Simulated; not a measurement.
Compare A (`COC(O)C=O`) with its isomer B (`COCOC=O`).

Isolated molecules relaxed with PBE0-D4/def2-TZVP; ΔE leaves out vibrations. CCSD(T)/CBS is the MP2 limit (def2-TZVPP, def2-QZVPP) plus CCSD(T) − MP2 in def2-TZVPP, frozen cores. Functionals use def2-TZVPP. B3LYP here is the variant with VWN-RPA as its local correlation; programs differ in this. Each species was taken in one conformer, which may not be the lowest.

A:

```xyz
12

C     0.8943    0.5960    1.4812
O     0.0359    0.7799    0.3760
C    -0.2892   -0.4117   -0.2720
O     0.7759   -1.0331   -0.8877
C    -1.3424   -0.0023   -1.2916
O    -1.1762   -0.1771   -2.4655
H     1.0552    1.5772    1.9255
H     1.8533    0.1737    1.1702
H     0.4345   -0.0663    2.2261
H    -0.7235   -1.1210    0.4535
H     0.7263   -0.8075   -1.8287
H    -2.2441    0.4922   -0.8870
```

B:

Z-matrix (Å, degrees):
```
C
O 1 1.412
H 1 1.094 2 111.4
H 1 1.089 2 106.9 3 -119.4
H 1 1.097 2 110.8 3 121.7
C 2 1.364 1 114.1 3 -66.9
O 6 1.443 2 108.6 1 71.3
H 6 1.090 2 108.4 1 -170.6
H 6 1.097 2 112.9 1 -48.1
C 7 1.328 6 115.5 2 179.7
O 10 1.197 7 125.7 6 -0.2
H 10 1.100 7 109.6 6 179.9
```

Which is lower in electronic energy at CCSD(T)/CBS, and by how much? (Estimate.)

The calculation gave: B, by 30.8 kJ/mol.

Give E(B) − E(A) in kJ/mol with r2SCAN-D4, HF/def2-TZVPP, ωB97M-V, B3LYP-D4, MP2/def2-TZVPP, PBE-D4, PBE0-D4. (Estimate.)

The calculation gave: r2SCAN-D4 -44.1, HF/def2-TZVPP -41.7, ωB97M-V -34.7, B3LYP-D4 -40.4, MP2/def2-TZVPP -35.1, PBE-D4 -41.3, PBE0-D4 -38.0. None reverses the order clearly.

Largest T1 diagnostic: 0.014.

From PBE to PBE0 (25 % exact exchange), in def2-TZVPP and without D4, E(B) − E(A) moves by +3.5 kJ/mol. In def2-TZVPP, CCSD(T) changes the Hartree–Fock value by +8.3 kJ/mol (the triples alone add −0.9 kJ/mol) and MP2 changes it by +6.5 kJ/mol.

Wall-clock times of runs on species here (12 atoms): PBE-D4/def2-TZVPP single point (2 runs), 2.5 to 3 s each; r2SCAN-D4/def2-TZVPP single point (2 runs), 4.6 to 5 s each; B97M-V/def2-TZVPP single point, 7.5 s; wB97M-V/def2-TZVPP single point (2 runs), 11 s each; PBE0-D4/def2-TZVP relaxation (2 runs), 37 to 41 s each; CCSD(T)/def2-TZVPP single point (2 runs), 4.1 to 5.2 min each. They ran on 4 threads of Arm Neoverse V2 (where recorded). Some hosts were shared, and the program was a development build.
